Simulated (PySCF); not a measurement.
# PH3: NMR shifts at several levels of theory

Aim: compute the NMR shifts of PH3 (`P`) at several levels, and see how far they spread and what each costs.

The runs use PySCF 2.14.0, with density-fitted response routines of our own; the level of theory stands in each step. All values are computed, except where a source is named. Atoms are numbered from 0 throughout.

### 1 The starting structure

4 atoms, charge 0, multiplicity 1; geometry from: GFN2-xTB.

Bonds of the start (Å): P0–H1 1.39, P0–H2 1.39, P0–H3 1.39.

### 2 Shielding tensors: WP04/6-31G*

The job: settings as JSON, then the geometry in Å.

```
{"job": {"kind": "nmr", "xc": "WP04", "basis": "6-31G*", "pop": false}, "charge": 0, "multiplicity": 1}
P     -0.001477     0.003466     0.570380
H     -0.558658     1.008622    -0.205648
H      1.158342    -0.016325    -0.189555
H     -0.587973    -0.990990    -0.198030
```

Level: GIAO WP04/6-31G* NMR shielding, non-relativistic, gas phase.

Launch:

```bash
$ OMP_NUM_THREADS=1 python probes_run.py task.json out
```

The driver reads the jobs from task.json and runs them one after another.

Log:

```text
coarse grid: 3488 points
cycle   1  E = -346.8488970334  dE = -1.377e-01  |g| = 1.314e-01  |ddm| = 1.659e+00
cycle   2  E = -346.8517738525  dE = -2.877e-03  |g| = 1.131e-01  |ddm| = 4.562e-01
cycle   3  E = -346.8566109210  dE = -4.837e-03  |g| = 5.005e-03  |ddm| = 1.856e-01
cycle   4  E = -346.8566207089  dE = -9.788e-06  |g| = 2.137e-03  |ddm| = 1.010e-02
final grid: 28048 points
cycle   5  E = -346.8301042779  dE = -1.740e-06  |g| = 1.641e-03  |ddm| = 6.622e-03
cycle   6  E = -346.8301046564  dE = -3.785e-07  |g| = 1.358e-03  |ddm| = 4.293e-03
cycle   7  E = -346.8301053946  dE = -7.382e-07  |g| = 8.238e-05  |ddm| = 2.054e-03
cycle   8  E = -346.8301053970  dE = -2.407e-09  |g| = 4.555e-06  |ddm| = 1.391e-04
cycle   9  E = -346.8301053970  dE = -8.583e-12  |g| = 1.371e-07  |ddm| = 7.870e-06
converged SCF energy = -346.8301053970

GIAO shielding tensors (ppm)
atom      isotropic    diamagn.    paramagn.     s11        s22        s33       span
  0 P      587.127     967.472    -380.345    560.591    600.375    600.416     39.825
  1 H       31.319      30.963       0.356     27.169     28.429     38.360     11.191
  2 H       31.319      30.961       0.358     27.169     28.429     38.360     11.191
  3 H       31.317      30.961       0.356     27.167     28.427     38.357     11.190
```

Wall time 0.5 s (1 thread, shared host).

The references, computed at this level on geometries of the same kind, shield at (ppm): ¹H TMS 32.67, ³¹P PH3 587.1. Their shielding less the atom's gives the shift. The references are single molecules in the gas phase, so shifts against H2O, NH3, PH3, H3PO4 or CFCl3 are not on the usual liquid scales and can be off by tens of ppm. This molecule is itself the reference for ³¹P, where its shift is zero by definition. Atoms listed in one row are averaged.

```csv
atoms,environment,σ (ppm),δ (ppm)
"H1, H2, H3",hydrogen on a phosphorus,31.32,1.35
P0,phosphorus bonded to 3 H,587.1,0.0
```

### 3 NMR shieldings: B97-2/6-31G*

The job: settings as JSON, then the geometry in Å.

```
{"job": {"kind": "nmr", "xc": "B97-2", "basis": "6-31G*", "pop": false}, "charge": 0, "multiplicity": 1}
P     -0.001477     0.003466     0.570380
H     -0.558658     1.008622    -0.205648
H      1.158342    -0.016325    -0.189555
H     -0.587973    -0.990990    -0.198030
```

With the program's defaults for keys left out, this is: GIAO B97-2/6-31G* NMR shielding, non-relativistic, gas phase.

Log:

```text
coarse grid: 3488 points
cycle   1  E = -343.1481310967  dE = -1.348e-01  |g| = 8.542e-02  |ddm| = 1.542e+00
cycle   2  E = -343.1497872791  dE = -1.656e-03  |g| = 7.119e-02  |ddm| = 2.798e-01
cycle   3  E = -343.1516608446  dE = -1.874e-03  |g| = 2.321e-03  |ddm| = 1.052e-01
cycle   4  E = -343.1516629041  dE = -2.059e-06  |g| = 1.685e-04  |ddm| = 4.882e-03
final grid: 28048 points
cycle   5  E = -343.1356075364  dE = -1.905e-06  |g| = 1.351e-03  |ddm| = 7.965e-03
cycle   6  E = -343.1356078210  dE = -2.846e-07  |g| = 1.076e-03  |ddm| = 3.759e-03
cycle   7  E = -343.1356082507  dE = -4.297e-07  |g| = 2.123e-05  |ddm| = 1.649e-03
cycle   8  E = -343.1356082509  dE = -1.577e-10  |g| = 5.501e-06  |ddm| = 3.743e-05
converged SCF energy = -343.1356082509

GIAO shielding tensors (ppm)
atom      isotropic    diamagn.    paramagn.     s11        s22        s33       span
  0 P      619.381     966.815    -347.434    581.128    638.488    638.527     57.400
  1 H       30.893      30.370       0.523     26.518     27.695     38.464     11.947
  2 H       30.892      30.368       0.524     26.517     27.695     38.464     11.947
  3 H       30.890      30.367       0.523     26.516     27.694     38.461     11.945
```

It took 0.3 s on 1 thread, shared host.

Key values: δ P0 0.0, H1 1.64 ppm (means over like atoms).

### 4 Nuclear shieldings: BHandHLYP/6-31G*

The job: settings as JSON, then the geometry in Å.

```
{"job": {"kind": "nmr", "xc": "BHandHLYP", "basis": "6-31G*", "pop": false}, "charge": 0, "multiplicity": 1}
P     -0.001477     0.003466     0.570380
H     -0.558658     1.008622    -0.205648
H      1.158342    -0.016325    -0.189555
H     -0.587973    -0.990990    -0.198030
```

With the program's defaults for keys left out, this is: GIAO BHandHLYP/6-31G* NMR shielding, non-relativistic, gas phase.

Log:

```text
coarse grid: 3488 points
cycle   1  E = -343.1170503149  dE = -1.616e-01  |g| = 8.992e-02  |ddm| = 1.502e+00
cycle   2  E = -343.1214358366  dE = -4.386e-03  |g| = 4.021e-02  |ddm| = 2.067e-01
cycle   3  E = -343.1219731381  dE = -5.373e-04  |g| = 6.070e-03  |ddm| = 6.193e-02
cycle   4  E = -343.1219953959  dE = -2.226e-05  |g| = 1.465e-03  |ddm| = 1.804e-02
cycle   5  E = -343.1219962045  dE = -8.086e-07  |g| = 1.256e-04  |ddm| = 2.410e-03
final grid: 28048 points
cycle   6  E = -343.1087029709  dE = -2.406e-07  |g| = 3.079e-04  |ddm| = 3.137e-03
cycle   7  E = -343.1087029963  dE = -2.537e-08  |g| = 1.491e-04  |ddm| = 6.753e-04
cycle   8  E = -343.1087030044  dE = -8.104e-09  |g| = 8.418e-06  |ddm| = 2.608e-04
cycle   9  E = -343.1087030044  dE = -4.275e-11  |g| = 1.359e-06  |ddm| = 3.097e-05
converged SCF energy = -343.1087030044

GIAO shielding tensors (ppm)
atom      isotropic    diamagn.    paramagn.     s11        s22        s33       span
  0 P      624.941     966.129    -341.188    590.735    642.024    642.062     51.327
  1 H       31.019      30.609       0.410     26.686     27.889     38.482     11.796
  2 H       31.019      30.608       0.411     26.686     27.889     38.482     11.796
  3 H       31.017      30.607       0.410     26.684     27.888     38.479     11.795
```

It took 0.3 s on 1 thread, shared host.

In short: δ P0 0.0, H1 1.60 ppm (means over like atoms).

### 5 Nuclear shieldings: CAM-B3LYP/6-31G*

The job: settings as JSON, then the geometry in Å.

```
{"job": {"kind": "nmr", "xc": "CAM-B3LYP", "basis": "6-31G*", "pop": false}, "charge": 0, "multiplicity": 1}
P     -0.001477     0.003466     0.570380
H     -0.558658     1.008622    -0.205648
H      1.158342    -0.016325    -0.189555
H     -0.587973    -0.990990    -0.198030
```

Level: GIAO CAM-B3LYP/6-31G* NMR shielding, non-relativistic, gas phase.

Log:

```text
coarse grid: 3488 points
cycle   1  E = -343.1314329361  dE = -1.664e-01  |g| = 9.042e-02  |ddm| = 1.501e+00
cycle   2  E = -343.1356362616  dE = -4.203e-03  |g| = 4.390e-02  |ddm| = 2.173e-01
cycle   3  E = -343.1362578041  dE = -6.215e-04  |g| = 5.809e-03  |ddm| = 6.205e-02
cycle   4  E = -343.1362780714  dE = -2.027e-05  |g| = 1.826e-03  |ddm| = 1.914e-02
cycle   5  E = -343.1362793495  dE = -1.278e-06  |g| = 1.360e-04  |ddm| = 3.215e-03
final grid: 28048 points
cycle   6  E = -343.1154611457  dE = -2.674e-07  |g| = 3.502e-04  |ddm| = 3.066e-03
cycle   7  E = -343.1154611766  dE = -3.094e-08  |g| = 1.739e-04  |ddm| = 7.532e-04
cycle   8  E = -343.1154611873  dE = -1.063e-08  |g| = 1.056e-05  |ddm| = 2.969e-04
cycle   9  E = -343.1154611873  dE = -6.713e-11  |g| = 1.671e-06  |ddm| = 4.106e-05
converged SCF energy = -343.1154611873

GIAO shielding tensors (ppm)
atom      isotropic    diamagn.    paramagn.     s11        s22        s33       span
  0 P      621.062     966.353    -345.290    583.502    639.823    639.862     56.361
  1 H       30.909      30.502       0.407     26.541     27.734     38.452     11.911
  2 H       30.909      30.501       0.408     26.541     27.734     38.452     11.911
  3 H       30.907      30.500       0.407     26.540     27.732     38.449     11.910
```

Run time: 0.4 s. Hardware: 1 thread, shared host.

In short: δ P0 0.0, H1 1.56 ppm (means over like atoms).

### 6 NMR shieldings: wB97X-D/6-31G*

The job: settings as JSON, then the geometry in Å.

```
{"job": {"kind": "nmr", "xc": "wB97X-D", "basis": "6-31G*", "pop": false}, "charge": 0, "multiplicity": 1}
P     -0.001477     0.003466     0.570380
H     -0.558658     1.008622    -0.205648
H      1.158342    -0.016325    -0.189555
H     -0.587973    -0.990990    -0.198030
```

Method: GIAO wB97X-D/6-31G* NMR shielding, non-relativistic, gas phase.

Log:

```text
coarse grid: 3488 points
cycle   1  E = -343.1206019081  dE = -1.821e-01  |g| = 1.066e-01  |ddm| = 1.496e+00
cycle   2  E = -343.1265258818  dE = -5.924e-03  |g| = 4.360e-02  |ddm| = 2.250e-01
cycle   3  E = -343.1271241530  dE = -5.983e-04  |g| = 7.042e-03  |ddm| = 6.085e-02
cycle   4  E = -343.1271601675  dE = -3.601e-05  |g| = 2.112e-03  |ddm| = 2.626e-02
cycle   5  E = -343.1271620155  dE = -1.848e-06  |g| = 2.081e-04  |ddm| = 4.706e-03
final grid: 28048 points
cycle   6  E = -343.1113856455  dE = -7.997e-06  |g| = 1.032e-03  |ddm| = 6.446e-03
cycle   7  E = -343.1113860489  dE = -4.034e-07  |g| = 3.448e-04  |ddm| = 1.751e-03
cycle   8  E = -343.1113860962  dE = -4.730e-08  |g| = 8.442e-05  |ddm| = 6.805e-04
cycle   9  E = -343.1113860997  dE = -3.461e-09  |g| = 6.532e-06  |ddm| = 1.778e-04
cycle  10  E = -343.1113860997  dE = -4.854e-11  |g| = 2.146e-06  |ddm| = 2.998e-05
converged SCF energy = -343.1113860997

GIAO shielding tensors (ppm)
atom      isotropic    diamagn.    paramagn.     s11        s22        s33       span
  0 P      619.967     966.591    -346.623    580.671    639.593    639.637     58.966
  1 H       30.895      30.429       0.466     26.509     27.694     38.482     11.974
  2 H       30.892      30.426       0.466     26.506     27.690     38.480     11.974
  3 H       30.892      30.427       0.466     26.506     27.691     38.479     11.973
```

It took 0.3 s on 1 thread, shared host.

In short: δ P0 0.0, H1 1.62 ppm (means over like atoms).

### 7 Nuclear shieldings: LC-wPBE/6-31G*

The job: settings as JSON, then the geometry in Å.

```
{"job": {"kind": "nmr", "xc": "LC-wPBE", "basis": "6-31G*", "pop": false}, "charge": 0, "multiplicity": 1}
P     -0.001477     0.003466     0.570380
H     -0.558658     1.008622    -0.205648
H      1.158342    -0.016325    -0.189555
H     -0.587973    -0.990990    -0.198030
```

With the program's defaults for keys left out, this is: GIAO LC-wPBE/6-31G* NMR shielding, non-relativistic, gas phase.

Log:

```text
coarse grid: 3488 points
cycle   1  E = -343.0215915365  dE = -1.983e-01  |g| = 1.202e-01  |ddm| = 1.482e+00
cycle   2  E = -343.0295069570  dE = -7.915e-03  |g| = 3.588e-02  |ddm| = 2.113e-01
cycle   3  E = -343.0299799683  dE = -4.730e-04  |g| = 8.132e-03  |ddm| = 6.394e-02
cycle   4  E = -343.0300362943  dE = -5.633e-05  |g| = 1.983e-03  |ddm| = 3.146e-02
cycle   5  E = -343.0300381791  dE = -1.885e-06  |g| = 3.008e-04  |ddm| = 4.945e-03
final grid: 28048 points
cycle   6  E = -343.0101583836  dE = -4.066e-06  |g| = 1.116e-03  |ddm| = 9.055e-03
cycle   7  E = -343.0101587688  dE = -3.851e-07  |g| = 4.160e-04  |ddm| = 2.161e-03
cycle   8  E = -343.0101588202  dE = -5.145e-08  |g| = 5.215e-05  |ddm| = 6.459e-04
cycle   9  E = -343.0101588225  dE = -2.247e-09  |g| = 3.583e-06  |ddm| = 2.352e-04
cycle  10  E = -343.0101588225  dE = -1.137e-11  |g| = 7.388e-07  |ddm| = 2.322e-05
converged SCF energy = -343.0101588225

GIAO shielding tensors (ppm)
atom      isotropic    diamagn.    paramagn.     s11        s22        s33       span
  0 P      623.127     966.528    -343.401    582.674    643.333    643.373     60.700
  1 H       30.825      30.400       0.424     26.375     27.564     38.536     12.161
  2 H       30.824      30.399       0.425     26.374     27.564     38.536     12.161
  3 H       30.823      30.398       0.425     26.373     27.562     38.533     12.160
```

Run time: 0.5 s. Hardware: 1 thread, shared host.

This run: δ P0 0.0, H1 1.64 ppm (means over like atoms).

[end of part 1 of 2]
